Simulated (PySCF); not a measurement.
CCl₃⁺ (singlet). Method: PySCF, PBE0, basis C def2-TZVP, Cl def2-TZVP (no relativity, density fitting).

Harmonic bands of its minimum:

```json
{"ω (cm⁻¹)": "314", "IR (km/mol, summed over degenerate members)": "0.5", "degeneracy": "2"}
{"ω (cm⁻¹)": "537", "IR (km/mol, summed over degenerate members)": "0.1", "degeneracy": "1"}
{"ω (cm⁻¹)": "564", "IR (km/mol, summed over degenerate members)": "0.0", "degeneracy": "1"}
{"ω (cm⁻¹)": "1077", "IR (km/mol, summed over degenerate members)": "601", "degeneracy": "2"}
```

Q: The central atom is C. Infer the point group and assign the bands.

A: D3h. The modes span 2e' + a2'' + a1': 314 e', 537 a2'', 564 a1', 1077 e'. The computed geometry has C–Cl 1.641 Å (×3); Cl–C–Cl 120.0° (×3).

Other isomers or separated fragments may lie lower.

Time and hardware: the PySCF run behind this (4 atoms in its input) took 20 s of wall time on 4 threads (processor not recorded).
